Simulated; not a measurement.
C₄H₅F, SMILES `C=C1CC1F`, relaxed with RKS PBE-D4/def2-SVP from a rough embedded geometry. The force threshold is 0.03 eV/Å; the program also tests the step.

Charge 0, multiplicity 1.

Start:

```xyz
10

C    -0.041    1.055   -1.207
C    -0.007    0.217   -0.243
C    -0.621   -0.156    0.952
C     0.664   -0.878    0.439
F     0.394   -2.157   -0.130
H     0.715    0.937   -2.078
H    -0.753    1.826   -1.322
H    -1.533   -0.646    0.958
H    -0.423    0.553    1.818
H     1.605   -0.751    0.815
```

```tsv
step	energy (eV)	largest force (eV/Å)	largest move (Å)
1	-6930.2256	4.339	0.000
2	-6930.8653	1.565	0.104
3	-6930.9387	0.479	0.145
4	-6930.9624	0.290	0.121
5	-6930.9743	0.183	0.073
6	-6930.9764	0.160	0.022
7	-6930.9794	0.054	0.012
8	-6930.9803	0.036	0.012
9	-6930.9804	0.026	0.016
```

End:

```xyz
10

C    -0.023    1.080   -1.326
C     0.023    0.279   -0.260
C    -0.579   -0.148    1.023
C     0.614   -0.883    0.412
F     0.430   -2.142   -0.103
H     0.677    0.943   -2.165
H    -0.762    1.894   -1.404
H    -1.555   -0.663    0.964
H    -0.424    0.434    1.949
H     1.599   -0.793    0.910
```

It took 21 s on 2 threads of an Intel Xeon Platinum 8259CL on a shared host, with 0.2 GiB of host memory at the peak.
